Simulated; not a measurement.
in.yaml

```yaml
crystal:
  periodic: [false, false, false]
  atoms:
    - {symbol: N, position_ang: [0.000000, 0.000000, 0.000000]}
    - {symbol: H, position_ang: [0.000000, 0.000000, 1.073600]}
basis:
  gaussian: {orbitals: "6-31++G**"}
magnetization: {spin_polarized: false, initial_magnetization: 4}
hamiltonian: {xc: pbe}
correlation: {method: fic_mrcisd_q, electrons: outside_noble_gas, active_space: {window: {electrons: 6, orbitals: 6}}}
```

```sh
$ dft run in.yaml --threads 1 --pin off --events-out ev --progress --plain --max-ram 2393MiB
```

Task: What does the program do with this input?

Result: Refused. The input was made wrong on purpose (active space on a functional), so the run isn't a sound calculation of what was asked.
```
Error: invalid value for `correlation.active_space`: it starts from restricted Hartree–Fock orbitals; set hamiltonian.xc: hf without magnetization.spin_polarized
```

The run behind this (2 atoms in its input) lasted 0.03 s of wall time on one thread of Intel Xeon Platinum 8581C. The host was shared, and the program was a development build.
